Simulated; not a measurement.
The same path of BH4N + H4Si (11 atoms, charge 0, multiplicity 1) was run twice with different band settings. Lost on the way: Si7–H11. Made: B1–Si7, N2–H11.

All numbers below come from RKS B3LYP-D4/6-31G* in the program.

Relaxed end points:

```xyz
11
Properties=species:S:1:pos:R:3
B 0.190 -0.722 -0.032
N -0.071 -0.531 1.324
H -1.006 -0.482 1.709
H 0.653 -0.441 2.025
H 1.328 -0.776 -0.400
H -0.731 -0.827 -0.789
Si -0.362 2.944 1.357
H -1.685 2.342 1.053
H -0.527 4.414 1.521
H 0.591 2.675 0.253
H 0.162 2.379 2.628
```

```xyz
11
Properties=species:S:1:pos:R:3
B 0.220 0.489 0.409
N -0.042 -0.153 1.916
H -1.034 -0.146 2.160
H 0.279 -1.121 1.958
H 1.415 0.407 0.241
H -0.406 -0.220 -0.344
Si -0.438 2.410 0.407
H -1.901 2.554 0.728
H 0.235 3.282 1.433
H -0.242 3.103 -0.902
H 0.454 0.369 2.639
```

Common settings: movable images 5; climbing image yes; optimiser quadratic models (default); start path through a guess of the saddle point; force threshold 0.05 eV/Å; iteration limit 60; end points relaxed.

| run | spring |
| --- | --- |
| 1 | 5.0 eV/Å² |
| 2 | 50.0 eV/Å² |

(1) What does each run give, and how far can it be trusted?

## Answers

(1) Run 1: converged after 43 iterations, highest image 2.242 eV above the first end. Neighbouring images differ by up to 2.1 eV, so the band resolves the path poorly. A vibrational analysis at the climbing image gives one clearly imaginary mode, 1499i cm⁻¹: a first-order saddle point.
Run 2: converged after 38 iterations, highest image 2.242 eV above the first end. Neighbouring images differ by up to 2.1 eV, so the band resolves the path poorly. Another band between the same ends (5 images) ends at a top of the same energy, where a vibrational analysis finds 1 clearly imaginary mode.
The orbitals stay closed-shell, which can raise the energy where a bond breaks towards radicals; this wasn't checked here.

Wall times: B3LYP-D4/6-31G* relaxation (2 runs, 11 atoms), 49 to 93 s each; B3LYP-D4/6-31G* vibrational analysis, 2.1 min; B3LYP-D4/6-31G* path search (2 runs, 11 atoms), 8.1 to 9.1 min each. They ran on one thread of Arm Neoverse V1. Launch command: `dft run input.yaml --threads 1 --pin off --max-ram 2048MiB --backend cpu --events-out ev --progress --plain --runs-dir out`. The times give a sense of scale, and aren't a controlled comparison. The hosts were shared, and the program was a development build.
